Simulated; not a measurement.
# C4H6O (Cyclobutanone): wB97M-V/def2-SVP

Aim: the vertical singlet–triplet gap of C4H6O (Cyclobutanone) at wB97M-V/def2-SVP, from 2 runs. 

Program for the calculation: unnamed code.

53 further runs of the same task are left out: 53 set aside as unsound or not needed. Runs told in other sessions of the task aren't counted.

## 1. Starting point

C4H6O has 11 atoms, charge 0, and is taken as a singlet. As SMILES, `O=C1CCC1`. The coordinates come from a PBE0-D4/def2-TZVP relaxation.

Bond lengths: O1–C2 1.193 Å, C2–C3 1.525 Å, C3–C4 1.548 Å, C2–C5 1.525 Å, C4–C5 1.548 Å, C3–H6 1.092 Å, C3–H7 1.092 Å, C4–H8 1.089 Å, C4–H9 1.089 Å, C5–H10 1.092 Å, C5–H11 1.092 Å. Some angles: O1–C2–C3 133.7°, O1–C2–C5 133.7°, C3–C2–C5 92.5°, C2–C3–C4 88.3°, C3–C4–C5 90.8°, C2–C5–C4 88.3°, C2–C3–H6 113.5°, C2–C3–H7 113.4°, C4–C3–H6 116.2°, C4–C3–H7 116.2°.

## 2. A single-point energy at wB97M-V/def2-SVP

Input file in.yaml:

```yaml
crystal:
  periodic: [false, false, false]
  atoms:
    - symbol: O
      position_ang: [-1.126370, 1.741670, -1.093030]
    - symbol: C
      position_ang: [-0.553260, 0.855870, -0.537160]
    - symbol: C
      position_ang: [0.070030, 0.708410, 0.847190]
    - symbol: C
      position_ang: [0.474970, -0.735180, 0.461440]
    - symbol: C
      position_ang: [-0.163630, -0.563250, -0.938330]
    - symbol: H
      position_ang: [-0.651360, 0.806310, 1.661710]
    - symbol: H
      position_ang: [0.889750, 1.406740, 1.031170]
    - symbol: H
      position_ang: [1.550220, -0.907740, 0.443640]
    - symbol: H
      position_ang: [0.009740, -1.507550, 1.072400]
    - symbol: H
      position_ang: [0.520610, -0.601920, -1.789070]
    - symbol: H
      position_ang: [-1.020700, -1.203350, -1.159980]
basis:
  gaussian:
    orbitals: def2-SVP
hamiltonian:
  xc: {name: wB97M-V}
accuracy: high
output: {orbitals: {seedname: orbitals}}
```

Run with:

```
$ dft run in.yaml --threads 1 --pin off --max-ram 3480MiB --events-out events.jsonl --progress --plain --runs-dir runs
```

Output:

```text
Warning: RAYON_NUM_THREADS=1 ignored (pool sized by the plan → 1); use --threads N
Functional definition: wB97M-V
  name "wB97M-V"
  parameter omega = 0.3/bohr
  parameter cx = 0.15
  parameter cx01 = 1.007
  parameter cx10 = 0.259
  parameter css00 = 0.443
  parameter css04 = -1.437
  parameter css10 = -4.535
  parameter css20 = -3.390
  parameter css43 = 4.278
  parameter cos00 = 1.000
  parameter cos10 = 1.358
  parameter cos20 = 2.924
  parameter cos21 = -8.812
  parameter cos60 = -1.390
  parameter cos61 = 9.142
  parameter b = 6.0
  parameter c = 0.01
  gx(w, u) = 1 - cx + cx01*u + cx10*w
  gss(w, u) = css00 + css04*u^4 + css10*w + css20*w^2 + css43*w^4*u^3
  gos(w, u) = cos00 + cos10*w + (cos20 + cos21*u)*w^2 + (cos60 + cos61*u)*w^6
  exchange = spin_sum(e_x_unif_sr(omega)*gx(b97_w, b97_u_x)) + cx*exact_x_sr(omega) + exact_x_lr(omega)
  correlation = spin_sum(e_c_pw_mod_same_spin*gss(b97_w, b97_u_same))
      + integral(e_c_pw_mod_opposite_spin*gos(b97_w_opposite, b97_u_opposite)) + vv10(b, c)
2457 factors; integrals over basis functions are off by at most 3.4e-9 eV
368 factors; integrals over basis functions are off by at most 2.4e-9 eV
mean field evaluation 1: about -6280.2659 eV, gradient 4.4e1 eV
mean field evaluation 2: about -6280.9418 eV, gradient 4.5e1 eV
mean field evaluation 4: about -6284.4337 eV, gradient 2.2e0 eV
mean field evaluation 8: about -6284.6193 eV, gradient 1.3e-1 eV
mean field evaluation 16: about -6284.6193 eV, gradient 2.0e-5 eV
mean field -6284.61932822 eV, -230.9555004442 hartree, gradient 6.8e-8 eV, S^2 0.000000; 0 other end points of the search recorded, 0 dependent functions left out
reference -6284.61933215 eV, -230.9555005886 hartree; 19, 19 occupied and 81, 81 virtual orbitals, 2457 factors
Total energy: -6284.61933215 eV, -230.9555005886 hartree
```

It took 95 s on 1 thread of Arm Neoverse V1, shared host; peak memory 0.65 GiB.

## 3. The triplet at the same level

Input file molecule.yaml:

```yaml
crystal:
  periodic: [false, false, false]
  atoms:
    - {symbol: O, position_ang: [-1.126370, 1.741670, -1.093030]}
    - {symbol: C, position_ang: [-0.553260, 0.855870, -0.537160]}
    - {symbol: C, position_ang: [0.070030, 0.708410, 0.847190]}
    - {symbol: C, position_ang: [0.474970, -0.735180, 0.461440]}
    - {symbol: C, position_ang: [-0.163630, -0.563250, -0.938330]}
    - {symbol: H, position_ang: [-0.651360, 0.806310, 1.661710]}
    - {symbol: H, position_ang: [0.889750, 1.406740, 1.031170]}
    - {symbol: H, position_ang: [1.550220, -0.907740, 0.443640]}
    - {symbol: H, position_ang: [0.009740, -1.507550, 1.072400]}
    - {symbol: H, position_ang: [0.520610, -0.601920, -1.789070]}
    - {symbol: H, position_ang: [-1.020700, -1.203350, -1.159980]}
basis:
  gaussian:
    orbitals: def2-SVP
magnetization:
  spin_polarized: true
  initial_magnetization: 2
hamiltonian:
  xc: {name: wB97M-V}
accuracy: high
output: {orbitals: {seedname: orbitals}}
```

Run with:

```
$ dft run molecule.yaml --threads 1 --pin off --max-ram 3480MiB --events-out events.jsonl --progress --plain --runs-dir runs
```

Output, shortened:

```text
Warning: RAYON_NUM_THREADS=1 ignored (pool sized by the plan → 1); use --threads N
[... 2 set-up lines as earlier in the session ...]
[...]
  gx(w, u) = 1 - cx + cx01*u + cx10*w
  gss(w, u) = css00 + css04*u^4 + css10*w + css20*w^2 + css43*w^4*u^3
  gos(w, u) = cos00 + cos10*w + (cos20 + cos21*u)*w^2 + (cos60 + cos61*u)*w^6
[...]
      + integral(e_c_pw_mod_opposite_spin*gos(b97_w_opposite, b97_u_opposite)) + vv10(b, c)
2458 factors; integrals over basis functions are off by at most 3.4e-9 eV
368 factors; integrals over basis functions are off by at most 2.4e-9 eV
[...]
mean field -6280.67803549 eV, -230.8106606078 hartree, gradient 7.6e-8 eV, S^2 2.006059; 0 other end points of the search recorded, 0 dependent functions left out
reference -6280.67803943 eV, -230.8106607524 hartree; 20, 18 occupied and 80, 82 virtual orbitals, 2458 factors
Total energy: -6280.67803943 eV, -230.8106607524 hartree
```

Wall time 2.8 min (1 thread of Arm Neoverse V1, shared host); peak memory 1.1 GiB.

## 4. Summary of results

At wB97M-V/def2-SVP:

| quantity | value |
| --- | --- |
| singlet: total energy | -230.95550 Eh |
| singlet: HOMO energy | -9.38 eV |
| singlet: LUMO energy | 1.80 eV |
| singlet: HOMO–LUMO gap | 11.18 eV |
| triplet: total energy | -230.81066 Eh |
| triplet: HOMO energy (highest over α and β) | -5.34 eV |
| triplet: LUMO energy (lowest over α and β) | -1.96 eV |
| triplet: ⟨S²⟩ | 2.006 |
| vertical energy of the triplet above the singlet | 3.941 eV |

In words: At this shape the triplet lies 3.94 eV (380 kJ/mol) above the singlet.
